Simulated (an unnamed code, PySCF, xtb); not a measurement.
Noncovalent pair: CH4O (SMILES CO) (first 6 atoms) with CH4O (SMILES CO); geometry from B3LYP-D3(BJ)/def2-TZVP, rigid monomers moved along the line of their centres of mass till O2···H12 is 1.71 Å.
(charge 0, multiplicity 1):
```xyz
12

C      0.67965     0.15443    -0.06062
O     -0.51370     0.21170     0.72399
H      1.01781    -0.87471    -0.20692
H      1.44327     0.69474     0.49463
H      0.53995     0.63631    -1.03192
H     -1.21289    -0.27054     0.27076
C      0.46845     0.20602     3.97367
O      0.36725    -0.82991     3.01582
H      1.06703     1.05151     3.61202
H      0.96235    -0.20705     4.85362
H     -0.51353     0.58671     4.27989
H     -0.05798    -0.47184     2.22006
```

Counterpoise-corrected where a basis set is named; no monomer relaxation. Rows marked so take none.

Cores are frozen in the correlated methods. Rows in 6-311+G** carry no dispersion term and start afresh at each structure.

Programs: the unnamed code with Gaussian orbitals; PySCF for 6-311+G** rows; xtb for the GFN methods.

What interaction energy does GFN2-xTB give?

-3.9 kcal/mol
